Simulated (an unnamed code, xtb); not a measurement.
**Redistribution: C3H7Cl + CH2F2O → C3H8O + CHClF2**

Species: C3H7Cl `CCCCl`, singlet; CH2F2O `OC(F)F`, singlet; C3H8O (1-propanol) `CCCO`, singlet; CHClF2 (difluorochloromethane) `FC(F)Cl`, singlet. The partners trade Cl for OH; both sit on C, so the bond types are kept.

Shapes, held fixed at every level: PBE0-D4/def2-TZVP. Flexible molecules stand in one conformer, not always the lowest. Programs: unnamed code, xtb 6.7.1. The zero-point and thermal change to 298 K, harmonic and unscaled (PBE0-D4/def2-TZVP), is -0.9 kJ/mol.

```csv
level,kind,ΔH(298 K) (kJ/mol),less CCSD(T)/CBS estimate,core time (sum over the molecules)
GFN0-xTB,semi-empirical,+30.3,-39.8,–
r2SCAN-D4/def2-TZVPP,meta-GGA,+68.2,-1.9,28 s
PBE0/def2-SVP,global hybrid,+74.5,+4.4,35 s
wB97M-V/def2-TZVPP,range-separated hybrid,+69.7,-0.4,58 s
wB97X-V/def2-TZVPP,range-separated hybrid,+69.4,-0.7,43 s
B2PLYP/def2-TZVPP,double hybrid,+69.0,-1.1,31 s
MP2/def2-TZVPP,perturbation theory,+73.8,+3.7,–
CCSD/def2-TZVPP,coupled cluster or CI,+71.7,+1.6,–
CCSD(T)/CBS estimate,coupled cluster or CI,+70.1,0.0,8.9 min
```

The highest level, CCSD(T)/CBS estimate, gives ΔH(298 K) = +70.1 kJ/mol; the levels span +30.3 to +74.5. The column of differences is taken from that level and isn't an error. No measured value is set beside it here. The CBS estimate extrapolates MP2 from def2-TZVPP and def2-QZVPP and adds CCSD(T) − MP2 in the triple-zeta set, cores frozen. Core time is wall time times threads, on shared x86 and Arm servers, and rough.

Run times on various AMD EPYC, Arm Neoverse and Intel Xeon processors (where recorded), for example: PBE0-D4/def2-TZVP vibrational analysis in the unnamed code (4 runs, 5 to 12 atoms), 28 s to 3.3 min each on 2 threads. Some hosts were shared, so the times are rough. The unnamed code was a development build.
